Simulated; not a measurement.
A run for the program: R-CCSD(T)/aug-cc-pVDZ on C2H3N (SMILES CC#N) with ghost functions, monomers drawn apart or pushed together.

Input:
```yaml
crystal:
  periodic: [false, false, false]
  atoms:
    - {symbol: C, position_ang: [-0.59683771, -0.61331473, 4.15982251]}
    - {symbol: C, position_ang: [0.57125283, 0.21097336, 3.90497208]}
    - {symbol: N, position_ang: [1.48891261, 0.86112898, 3.66529947]}
    - {symbol: H, position_ang: [-1.30857941, -0.07562619, 4.78634592]}
    - {symbol: H, position_ang: [-1.07210640, -0.86128194, 3.20915248]}
    - {symbol: H, position_ang: [-0.30541246, -1.53442376, 4.66466475]}
basis:
  gaussian:
    orbitals: aug-cc-pVDZ
    ghost_atoms:
      - {symbol: C, position_ang: [0.33629930, 0.29153299, 0.28050844]}
      - {symbol: N, position_ang: [-0.60582657, -0.34621066, 0.13864775]}
      - {symbol: H, position_ang: [1.21049486, 0.88082344, 0.45005079]}
magnetization: {spin_polarized: false}
correlation: {method: ccsd_t, electrons: outside_noble_gas}
scf: {lower_state_search: off}
```

Q: Predict the final total energy.

A: -132.4205 hartree (reference determinant -131.9436, T1 diagnostic 0.012).

Q: How many basis functions does it have, and what does it roughly cost on one machine?

A: 151 functions; roughly 17 core-seconds.
